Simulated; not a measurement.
Input file:

```yaml
crystal:
  periodic: [false, false, false]
  atoms:
    - {symbol: Al, position_ang: [0.000000, 0.000000, 0.000000]}
    - {symbol: C, position_ang: [0.000000, 0.000000, 2.172000]}
basis:
  gaussian: {orbitals: def2-SVP}
magnetization: {spin_polarized: false, initial_magnetization: 3}
correlation: {method: fic_mrcisd_q, electrons: outside_noble_gas, active_space: {window: {electrons: 5, orbitals: 5}, places: [1, 2]}}
accuracy: high
```

```sh
$ dft run in.yaml --threads 1 --pin off --events-out ev --progress --plain --max-ram 2393MiB
```

Question: One thing in this input was set wrong on purpose, beside settings that are merely unusual. What is the gravest fault, and what does the program do?

Answer: Two definitions of the active space. How the run ends: refused.
```
Error: invalid value for `correlation.active_space`: name one of window, places and ras
```

The calculation behind this (2 atoms in its input) lasted 0.03 s of wall time on one thread of Arm Neoverse V1. The host was shared, so the time is rough. The program was a development build.
